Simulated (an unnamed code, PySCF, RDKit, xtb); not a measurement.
# Which structure has the formula CH3NS−?, part 2 of 2

Given the formula CH3NS− (charge -1, odd number of electrons) and nothing else, which arrangement of the atoms is the most stable in the gas at 298.15 K, and what are its properties?

xtb, the unnamed code and PySCF; isolated molecules. The steps go on from the part before.

## Step 11: c606a at MP2/def2-TZVPPD

File input.yaml:

```yaml
crystal:
  periodic: [false, false, false]
  atoms:
    - symbol: C
      position_ang: [-0.914285, -0.720936, 0.874702]
    - symbol: N
      position_ang: [-1.928729, -1.370615, 1.657242]
    - symbol: S
      position_ang: [-1.285197, 0.251892, -0.512415]
    - symbol: H
      position_ang: [-2.729717, -1.512292, 1.039570]
    - symbol: H
      position_ang: [-2.286323, -0.748456, 2.399399]
    - symbol: H
      position_ang: [0.021482, -0.559734, 1.428511]
basis:
  gaussian:
    orbitals: def2-TZVPPD.json
magnetization:
  spin_polarized: true
  initial_magnetization: 1
correlation:
  method: mp2
  frozen_orbitals: {H: 0, "N": 1, S: 5, C: 1}
total_charge: -1
```

The basis set def2-TZVPPD is read from a file made from the Basis Set Exchange's data (not shown).

The run is started by

```sh
$ dft run input.yaml --threads 2 --pin off --max-ram 4350MiB --events-out events.jsonl --progress --plain --runs-dir runs
```

The log of the run:

```text
Warning: RAYON_NUM_THREADS=2 ignored (pool sized by the plan → 2); use --threads N
Functional definition: HF
  name "HF"
  exchange = exact_x
  correlation = 0
1033 factors; integrals over basis functions are off by at most 7.6e-4 eV
mean field evaluation 1: about -13375.2559 eV, gradient 1.6e1 eV
mean field evaluation 2: about -13375.2575 eV, gradient 1.6e1 eV
mean field evaluation 4: about -13377.3036 eV, gradient 3.0e0 eV
mean field evaluation 8: about -13377.4431 eV, gradient 1.6e-1 eV
mean field evaluation 16: about -13374.6651 eV, gradient 3.3e0 eV
mean field -13377.44378217 eV, -491.6119914377 hartree, gradient 6.8e-6 eV, S^2 0.775248; 1 other end points of the search recorded, 0 dependent functions left out
7 core orbitals not correlated: weight in the atoms' cores, before any rotation towards them, 1.000 or more for the frozen orbitals, at most 0.000 for the correlated occupied ones
reference -13377.44378217 eV, -491.6119914377 hartree; 10, 9 occupied and 159, 160 virtual orbitals, 1033 factors
second order -15.04448718 eV of doubles, -0.00000000 eV of singles
Total energy: -13392.48826935 eV, -492.1648661441 hartree
```

Wall time 4.5 s (2 threads of Arm Neoverse V1, shared host).

## Step 12: c918a at CCSD(T)/def2-SVPD

File input.yaml:

```yaml
crystal:
  periodic: [false, false, false]
  atoms:
    - {symbol: C, position_ang: [-1.418129, -0.993340, 1.556709]}
    - {symbol: N, position_ang: [-2.220045, -0.980431, 0.358304]}
    - {symbol: S, position_ang: [-1.936510, 0.364359, -0.618973]}
    - {symbol: H, position_ang: [-1.650769, -1.898514, 2.153339]}
    - {symbol: H, position_ang: [-1.595779, -0.102663, 2.201489]}
    - {symbol: H, position_ang: [-0.325265, -0.996002, 1.341649]}
basis:
  gaussian:
    orbitals: def2-SVPD
total_charge: -1
magnetization:
  spin_polarized: true
  initial_magnetization: 1
correlation:
  method: ccsd_t
  frozen_orbitals: {H: 0, "N": 1, S: 5, C: 1}
scf:
  omitted_lower_state_checks: [cluster_reference]
```

The run is started by

```sh
$ dft run input.yaml --threads 2 --pin off --max-ram 4350MiB --events-out events.jsonl --progress --plain --runs-dir runs
```

The log of the run, shortened:

```text
Warning: RAYON_NUM_THREADS=2 ignored (pool sized by the plan → 2); use --threads N
[... 2 set-up lines as earlier in the session ...]
[...]
880 factors; integrals over basis functions are off by at most 1.0e-3 eV
[...]
mean field -13370.79839252 eV, -491.3677778725 hartree, gradient 1.7e-6 eV, S^2 0.777103; 1 other end points of the search recorded, 0 dependent functions left out
7 core orbitals not correlated: weight in the atoms' cores, before any rotation towards them, 1.000 or more for the frozen orbitals, at most 0.000 for the correlated occupied ones
reference -13370.79839252 eV, -491.3677778725 hartree; 10, 9 occupied and 74, 75 virtual orbitals, 880 factors
second order -12.30250846 eV of doubles, -0.00000000 eV of singles
cycle   1  -12.81515446 eV  change   -5.1e-1 eV  update   1.1e-1
[...]
cycle  13  -13.39888340 eV  change   -6.3e-6 eV  update   9.0e-6
perturbative correction -0.53475738 eV, -0.0196519714 hartree
Total energy: -13384.73203330 eV, -491.8798297267 hartree
Checks for a lower state left out: cluster_reference
```

Run time: 11 s. Hardware: 2 threads of Arm Neoverse V1, shared host; peak memory 0.59 GiB.

## Step 13: The ranking

Energies in kcal/mol from c606a; G adds the thermal terms to the CCSD(T)/def2-SVPD + MP2/def2-TZVPPD - MP2/def2-SVPD energy. The columns left of the relaxed level are at the tight-binding geometries.

```csv
label,SMILES,spin,GFN2-xTB,HF/STO-3G,r2SCAN-D4/def2-SVPD,"r2SCAN-D4/def2-SVPD, relaxed",HF/def2-SVPD,MP2/def2-SVPD,CCSD(T)/def2-SVPD + MP2/def2-TZVPPD - MP2/def2-SVPD,G,share at equilibrium,T1
c606a,N[CH][S-],doublet,0.0,0.0,0.0,0.0,0.0,0.0,0.0,0.0,99.5 %,0.023
c918a,C[N][S-],doublet,-13.9,-12.4,6.2,6.2,6.3,9.4,3.1,3.1,0.5 %,0.033
c764b,[NH]C[S-],doublet,-2.0,6.4,12.2,8.0,4.0,11.7,8.0,8.4,< 0.1 %,0.033
```

Lowest found: c606a, `N[CH][S-]`, a doublet of point group C1. Bond lengths: C1–N2 1.437 Å, C1–S3 1.734 Å, N2–H4 1.021 Å, N2–H5 1.032 Å, C1–H6 1.099 Å. Angles: N2–C1–S3 122.6°, C1–N2–H4 106.7°, C1–N2–H5 111.3°, N2–C1–H6 113.1°, S3–C1–H6 120.2°, H4–N2–H5 104.3°.

```xyz
6

C    -0.9143   -0.7209    0.8747
N    -1.9287   -1.3706    1.6572
S    -1.2852    0.2519   -0.5124
H    -2.7297   -1.5123    1.0396
H    -2.2863   -0.7485    2.3994
H     0.0215   -0.5597    1.4285
```

## Step 14: Density, orbitals and dipole (PBE0/def2-TZVPD)

File input.yaml:

```yaml
crystal:
  periodic: [false, false, false]
  atoms:
    - symbol: C
      position_ang: [-0.914285, -0.720936, 0.874702]
    - symbol: "N"
      position_ang: [-1.928729, -1.370615, 1.657242]
    - symbol: S
      position_ang: [-1.285197, 0.251892, -0.512415]
    - symbol: H
      position_ang: [-2.729717, -1.512292, 1.039570]
    - symbol: H
      position_ang: [-2.286323, -0.748456, 2.399399]
    - symbol: H
      position_ang: [0.021482, -0.559734, 1.428511]
basis:
  gaussian: {orbitals: def2-TZVPD}
total_charge: -1
magnetization: {spin_polarized: true, initial_magnetization: 1}
hamiltonian: {xc: pbe0}
output: {forces: true, orbitals: {seedname: orbitals}}
```

The run is started by

```sh
$ dft run input.yaml --threads 2 --pin off --max-ram 4350MiB --events-out events.jsonl --progress --plain --runs-dir runs
```

The log of the run, shortened:

```text
Warning: RAYON_NUM_THREADS=2 ignored (pool sized by the plan → 2); use --threads N
Functional definition: PBE0
  name "PBE0"
[...]
821 factors; their error is unknown
[...]
mean field -13405.39808339 eV, -492.6392930592 hartree, gradient 3.4e-5 eV, S^2 0.757228; 0 other end points of the search recorded, 0 dependent functions left out
[...]
reference -13405.39812112 eV, -492.6392944461 hartree; 17, 16 occupied and 130, 131 virtual orbitals, 821 factors
Total energy: -13405.39812112 eV, -492.6392944461 hartree
Atom 0 at    -0.914285    -0.720936     0.874702 Å, force     0.015238     0.297684    -0.184664 eV/Å
Atom 1 at    -1.928729    -1.370615     1.657242 Å, force    -0.167451     0.165032    -0.043291 eV/Å
Atom 2 at    -1.285197     0.251892    -0.512415 Å, force     0.124125    -0.327425     0.462812 eV/Å
Atom 3 at    -2.729717    -1.512292     1.039570 Å, force     0.189906     0.034136     0.108191 eV/Å
Atom 4 at    -2.286323    -0.748456     2.399399 Å, force     0.117787    -0.128880    -0.172463 eV/Å
Atom 5 at     0.021482    -0.559734     1.428511 Å, force    -0.279604    -0.040547    -0.170586 eV/Å
Dipole moment:    -0.193675    -0.185096     0.558990 e Å
```

Wall time 3.6 s (2 threads of Arm Neoverse V1, shared host).

## Step 15: Frequencies after a tight-binding relaxation (GFN2-xTB)

File start.xyz:

```xyz
6
c606a
C     -0.914285    -0.720936     0.874702
N     -1.928729    -1.370615     1.657242
S     -1.285197     0.251892    -0.512415
H     -2.729717    -1.512292     1.039570
H     -2.286323    -0.748456     2.399399
H      0.021482    -0.559734     1.428511
```

The run is started by

```sh
$ xtb start.xyz --gfn 2 --ohess tight --chrg -1 --uhf 1
```

The log of the run, shortened:

```text
* xtb version 6.7.1
[...]
          :  # basis functions                  21          :
[...]
          :  # electrons                        19          :
[...]
          :  Hamiltonian                  GFN2-xTB          :
[...]
          :  net charge                         -1          :
          :  unpaired electrons                  1          :
[...]
   *** convergence criteria satisfied after 11 iterations ***
[...]
   *** GEOMETRY OPTIMIZATION CONVERGED AFTER 7 ITERATIONS ***
[...]
   *** convergence criteria satisfied after 3 iterations ***
[...]
         ::                     SUMMARY                     ::
         :::::::::::::::::::::::::::::::::::::::::::::::::::::
         :: total energy              -9.969465216899 Eh    ::
         :: gradient norm              0.000126869148 Eh/a0 ::
         :: HOMO-LUMO gap              3.902627721606 eV    ::
         ::.................................................::
         :: SCC energy               -10.047593617329 Eh    ::
         :: -> isotropic ES            0.145733059655 Eh    ::
         :: -> anisotropic ES         -0.000469087155 Eh    ::
         :: -> anisotropic XC          0.005567309193 Eh    ::
         :: -> dispersion             -0.003052336541 Eh    ::
         :: repulsion energy           0.078128400430 Eh    ::
         :: add. restraining           0.000000000000 Eh    ::
         :: total charge              -1.000000000000 e     ::
         :::::::::::::::::::::::::::::::::::::::::::::::::::::
[...]
        10        1.0000           -0.0557238              -1.5163 (HOMO)
        11                          0.0876951               2.3863 (LUMO)
[...]
     #   Z          covCN         q      C6AA      α(0)
     1   6          2.807     0.030    27.316     8.563
     2   7          2.646    -0.351    29.051     8.005
     3  16          0.994    -0.793   176.616    22.478
     4   1          0.860     0.119     1.636     2.004
     5   1          0.859     0.083     1.958     2.192
     6   1          0.925    -0.087     5.138     3.545
[...]
          | TOTAL ENERGY               -9.969465216899 Eh   |
          | TOTAL ENTHALPY             -9.925054866891 Eh   |
          | TOTAL FREE ENERGY          -9.955886203850 Eh   |
          | GRADIENT NORM               0.000126916101 Eh/α |
[...]
```

## Step 16: Electronic excitations (TD-B3LYP/def2-SVPD)

File calc.py:

```python
from pyscf import gto, dft, tdscf

mol = gto.Mole()
mol.atom = '''
C   -0.914285  -0.720936   0.874702
N   -1.928729  -1.370615   1.657242
S   -1.285197   0.251892  -0.512415
H   -2.729717  -1.512292   1.039570
H   -2.286323  -0.748456   2.399399
H    0.021482  -0.559734   1.428511
'''
mol.spin = 1
mol.charge = -1
mol.basis = 'def2-svpd'
mol.max_memory = 3100
mol.verbose = 3
mol.build()

mf = dft.UKS(mol)
mf.xc = 'b3lyp'
mf = mf.density_fit(auxbasis='def2-universal-jkfit')
mf.grids.level = 2
mf.max_cycle = 100
mf.kernel()
if not mf.converged:
    mf = mf.newton().run(mf.mo_coeff, mf.mo_occ)

etot = mf.e_tot
print('Final energy', etot)

td = mf.TDA()
td.nstates = 5
td.kernel()
td.analyze()
roots = td.e * 27.211386
osc = td.oscillator_strength()
print('state   eV      nm      f')
for i, (w, f) in enumerate(zip(roots, osc), 1):
    print('%3d %9.4f %8.1f %9.5f' % (i, w, 1239.842 / w, f))
```

The run is started by

```sh
$ OMP_NUM_THREADS=2 python calc.py
```

The log of the run:

```text
WARN: HOMO -0.139751567467552 >= LUMO -0.139751567467551

converged SCF energy = -492.678948156288  <S^2> = 0.75535912  2S+1 = 2.005352
Final energy -492.67894815628824
Excitation energies (eV)
[2.15098711 2.70496792 2.86011285 3.17635582 3.30121358]

** Excitation energies and oscillator strengths **
state   eV      nm      f
  1    2.1510    576.4   0.01567
  2    2.7050    458.4   0.01430
  3    2.8601    433.5   0.00710
  4    3.1764    390.3   0.00098
  5    3.3012    375.6   0.01321
```

The roots found:

```csv
excited state,energy (eV),strength
1,2.151,0.0157
2,2.705,0.0143
3,2.860,0.0071
4,3.176,0.0010
5,3.301,0.0132
```

## Step 17: One electron fewer at the same geometry (PBE0/def2-TZVPD)

File input.yaml:

```yaml
crystal:
  periodic: [false, false, false]
  atoms:
    - {symbol: C, position_ang: [-0.914285, -0.720936, 0.874702]}
    - {symbol: "N", position_ang: [-1.928729, -1.370615, 1.657242]}
    - {symbol: S, position_ang: [-1.285197, 0.251892, -0.512415]}
    - {symbol: H, position_ang: [-2.729717, -1.512292, 1.039570]}
    - {symbol: H, position_ang: [-2.286323, -0.748456, 2.399399]}
    - {symbol: H, position_ang: [0.021482, -0.559734, 1.428511]}
basis:
  gaussian:
    orbitals: def2-TZVPD
total_charge: 0
hamiltonian:
  xc: {name: PBE0}
```

The run is started by

```sh
$ dft run input.yaml --threads 2 --pin off --max-ram 4350MiB --events-out events.jsonl --progress --plain --runs-dir runs
```

The log of the run:

```text
Warning: RAYON_NUM_THREADS=2 ignored (pool sized by the plan → 2); use --threads N
[... 2 set-up lines as earlier in the session ...]
  parameter a = 0.25
  parameter kappa = 0.804
  parameter beta = 0.06672455060314922
  exchange = (1 - a)*pbe_x(kappa = kappa, mu = beta*pi^2/3) + a*exact_x
  correlation = pbe_c(beta = beta)
821 factors; their error is unknown
mean field evaluation 1: about -13399.4490 eV, gradient 5.1e1 eV
mean field evaluation 2: about -13387.3982 eV, gradient 8.3e1 eV
mean field evaluation 4: about -13404.5457 eV, gradient 7.1e0 eV
mean field evaluation 8: about -13404.6943 eV, gradient 3.9e-1 eV
mean field evaluation 16: about -13404.6945 eV, gradient 2.8e-5 eV
mean field -13404.69454047 eV, -492.6134383340 hartree, gradient 2.8e-5 eV, S^2 0.000000; 0 other end points of the search recorded, 0 dependent functions left out
reference -13404.69458203 eV, -492.6134398615 hartree; 16, 16 occupied and 131, 131 virtual orbitals, 821 factors
Total energy: -13404.69458203 eV, -492.6134398615 hartree
```

Wall time 1.6 s (2 threads of Arm Neoverse V1, shared host).

Difference from the parent: 0.70 eV. Only this spin of the product was run; a higher spin can lie lower.

## Step 18: The quartet at the same geometry (PBE0/def2-TZVPD)

File input.yaml:

```yaml
crystal:
  periodic: [false, false, false]
  atoms:
    - {symbol: C, position_ang: [-0.914285, -0.720936, 0.874702]}
    - {symbol: N, position_ang: [-1.928729, -1.370615, 1.657242]}
    - {symbol: S, position_ang: [-1.285197, 0.251892, -0.512415]}
    - {symbol: H, position_ang: [-2.729717, -1.512292, 1.039570]}
    - {symbol: H, position_ang: [-2.286323, -0.748456, 2.399399]}
    - {symbol: H, position_ang: [0.021482, -0.559734, 1.428511]}
basis:
  gaussian: {orbitals: def2-TZVPD}
hamiltonian: {xc: pbe0}
magnetization: {spin_polarized: true, initial_magnetization: 3}
total_charge: -1
```

The run is started by

```sh
$ dft run input.yaml --threads 2 --pin off --max-ram 4350MiB --events-out events.jsonl --progress --plain --runs-dir runs
```

The log of the run, shortened:

```text
Warning: RAYON_NUM_THREADS=2 ignored (pool sized by the plan → 2); use --threads N
[... 2 set-up lines as earlier in the session ...]
[...]
821 factors; their error is unknown
[...]
a density is far from that of the atoms, so the factors are made again for it
1026 factors; integrals over basis functions are off by at most 1.0e-3 eV
[...]
mean field -13401.80537628 eV, -492.5072635084 hartree, gradient 9.4e-6 eV, S^2 3.759636; 0 other end points of the search recorded, 0 dependent functions left out
reference -13401.80540819 eV, -492.5072646810 hartree; 18, 15 occupied and 129, 132 virtual orbitals, 1026 factors
Total energy: -13401.80540819 eV, -492.5072646810 hartree
```

It took 26 s on 2 threads of Arm Neoverse V1, shared host; peak memory 0.45 GiB.

It lies 3.59 eV above the doublet.

## Step 19: Stability of the SCF solution (PBE0/def2-SVP)

File calc.py:

```python
from pyscf import gto, dft

mol = gto.M(
    atom='''
C   -0.914285  -0.720936   0.874702
N   -1.928729  -1.370615   1.657242
S   -1.285197   0.251892  -0.512415
H   -2.729717  -1.512292   1.039570
H   -2.286323  -0.748456   2.399399
H    0.021482  -0.559734   1.428511
''',
    verbose=3,
    max_memory=3100,
    charge=-1,
    basis='def2-svp',
    spin=1,
)

mf = dft.UKS(mol, xc='pbe0')
mf = mf.density_fit(auxbasis='def2-universal-jkfit')
mf.grids.level = 3
mf.max_cycle = 100
mf.kernel()
if not mf.converged:
    mf = mf.newton().run(mf.mo_coeff, mf.mo_occ)

etot = mf.e_tot
print('Final energy', etot)
mo_i, mo_e, stable_i, stable_e = mf.stability(internal=True, external=True, return_status=True)
print('stable: internal', stable_i, 'external', stable_e)
```

The run is started by

```sh
$ OMP_NUM_THREADS=2 python calc.py
```

The log of the run:

```text
WARN: HOMO -0.132359479940035 >= LUMO -0.132359479940033

converged SCF energy = -492.369450421612  <S^2> = 0.75473155  2S+1 = 2.004726
Final energy -492.36945042161165
<class 'pyscf.df.df_jk.DFUKS'> wavefunction is stable in the internal stability analysis
<class 'pyscf.df.df_jk.DFUKS'> wavefunction is stable in the real -> complex stability analysis
<class 'pyscf.df.df_jk.DFUKS'> wavefunction has an UHF/UKS -> GHF/GKS instability
stable: internal True external False
```

The stability test raises a flag; for an open shell a flag towards a general spinor solution can be the free rotation of the spin.

## Step 20: Summary of results

This closing draws on all 2 parts.

| quantity | value |
| --- | --- |
| lowest structure found | N[CH][S-], doublet, C1 |
| next finalist | C[N][S-], doublet, 3.1 kcal/mol higher in G |
| share at equilibrium, among the finalists | 99.5 % |
| funnel | 44 starts, 29 minima at GFN2-xTB, 7 screening runs, 2 rescued, 4 relaxed, 3 ranked |
| harmonic wavenumbers, lowest and highest (r2SCAN-D4/def2-SVPD) | 225 and 3493 cm⁻¹ |
| rotational constants, same geometry | 1.624, 0.1896, 0.1739 cm⁻¹ |
| HOMO energy (highest over α and β) (PBE0/def2-TZVPD) | 1.26 eV |
| LUMO energy (lowest over α and β) (PBE0/def2-TZVPD) | 4.17 eV |
| lowest excitation (TD-B3LYP/def2-SVPD) | 2.15 eV (f = 0.016) |
| vertical detachment energy | 0.70 eV |
| vertical quartet less doublet | +3.59 eV |

`N[CH][S-]` comes out lowest. Among the finalists first place is clear (3.1 kcal/mol); structures outside the list aren't covered. r2SCAN-D4/def2-SVPD, r2SCAN-D4/def2-SVPD, relaxed, HF/def2-SVPD and MP2/def2-SVPD already put its bonding pattern lowest among the structures in one piece; GFN2-xTB and HF/STO-3G favour the doublet C[N][S-]. In an anion, excitations above the detachment energy lie in the continuum and hang on the basis, so they needn't be bound states. The stability test raises a flag; for an open shell a flag towards a general spinor solution can be the free rotation of the spin. The search is not exhaustive (a finite list of starts, one conformer a finalist), so a lower isomer can't be ruled out. Patterns outside the rules of the enumeration were met only by chance.
